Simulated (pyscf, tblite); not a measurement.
# Routes from H₂C=CH–Cl

Candidate steps break at most two bonds and form at most two. Each was searched with GFN2-xTB (tblite) first. Structures and frequencies: ωB97X-D3(BJ)/def2-SVP in PySCF. MP2 and CC: frozen core, UHF for open shells. ΔMP2 is the change of the MP2 total energy from the triple- to the quadruple-zeta basis. Energies: CCSD(T)/def2-TZVPP + ΔMP2(QZVPP), eV, from the reactant's lowest minimum found, singlet surface.

| products | type | ΔE‡ | ΔE | ΔG‡ 298 K | ΔG‡ 900 K | ν‡ (cm⁻¹) |
|---|---|---|---|---|---|---|
| HC≡CH + HCl | elimination | 3.42 | +1.35 | 3.14 | 3.05 | 1849i |
| H₂C=CH–Cl | concerted two-bond exchange | 4.48 | 0.00 | 4.24 | 4.15 | 1586i |

Candidates for which no direct saddle was found, with how the search ended (this doesn't prove that none exists):
- :HC–CH₂–Cl: saddle found joins the same species on both sides

Plain bond fissions and candidates not yet searched are not listed, and one of them may be faster. Each barrier is that of the saddle found; lower ones may exist. The CCSD(T) − MP2 part came from the unnamed code, without density fitting, on the same reference.
